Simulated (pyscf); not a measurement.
**Addition across a multiple bond or ene-type step: O=Ru(=O)(=O)=O + H₂S → O=Ru(=O)(=O)(OH)–SH**

Gas phase, singlet surface, charge 0. Bonds broken: S6–H7. Bonds formed: Ru2–S6, O5–H7. Optimised with ωB97X-D3(BJ)/def2-SVP in PySCF.

Transition state (Å):

```xyz
8

O      0.6837     0.7340    -1.6368
Ru    -0.1267     0.3942    -0.2286
O      0.8584     0.9021     0.9962
O     -1.5273     1.2628    -0.2891
O     -0.2537    -1.3537    -0.4925
S     -1.4413    -0.8159     1.8433
H     -0.8522    -1.5861     0.5246
H     -0.3263    -1.0051     2.5778
```

One imaginary mode, 1650i cm⁻¹; descent along it reached the two sides named, in the forms told below.

| bond | change | reactant side (Å) | saddle | product side |
|---|---|---|---|---|
| S6–H7 | breaks | 1.346 | 1.637 | 2.226 |
| Ru2–S6 | forms | 3.5 | 2.7 | 2.480 |
| O5–H7 | forms | 2.9 | 1.203 | 0.976 |

Electronic energies relative to the separated reactants (kJ/mol):

```json
[
 {"level": "ωB97X-D3(BJ)/def2-TZVP", "barrier": "124.1", "reaction energy": "+44.6", "reverse barrier": "79.5"},
 {"level": "PBE/def2-TZVP", "barrier": "90.9", "reaction energy": "+53.5", "reverse barrier": "37.4"},
 {"level": "r²SCAN/def2-TZVP", "barrier": "93.9", "reaction energy": "+47.3", "reverse barrier": "46.6"},
 {"level": "B3LYP-D3(BJ)/def2-TZVP", "barrier": "108.7", "reaction energy": "+47.1", "reverse barrier": "61.5"},
 {"level": "PBE0-D3(BJ)/def2-TZVP", "barrier": "103.6", "reaction energy": "+44.3", "reverse barrier": "59.3"},
 {"level": "M06-2X/def2-TZVP", "barrier": "127.6", "reaction energy": "+44.8", "reverse barrier": "82.8"},
 {"level": "ωB97M-D3(BJ)/def2-TZVP", "barrier": "136.0", "reaction energy": "+58.9", "reverse barrier": "77.1"}
]
```

With ωB97M-D3(BJ)/def2-TZVP energies and thermal terms (ideal gas, 1 atm, RRHO with modes under 100 cm⁻¹ raised to 100, one conformer, R ln 2 for chiral ones without a mode under 150 cm⁻¹), in kJ/mol:

```
T (K)    ΔH‡    ΔG‡     ΔH      ΔG
-----  -----  -----  -----  ------
298    131.9  173.1  +70.6  +110.4
600    133.9  214.3  +74.7  +149.2
900    137.2  253.8  +79.5  +185.5
1200   140.6  292.2  +84.1  +220.1
```

On the product side the descent ends in a point that may be a rotor saddle (no frequency run), 11.3 kJ/mol over the lowest minimum found and 68.3 kJ/mol under the saddle at ωB97X-D3(BJ)/def2-TZVP. One saddle was located; it need not be the lowest between these sides. 2 of the closed-shell references are unstable towards spin polarisation; treat their single-reference values with care. Elements past Kr carry the def2 core potentials, without spin-orbit coupling.
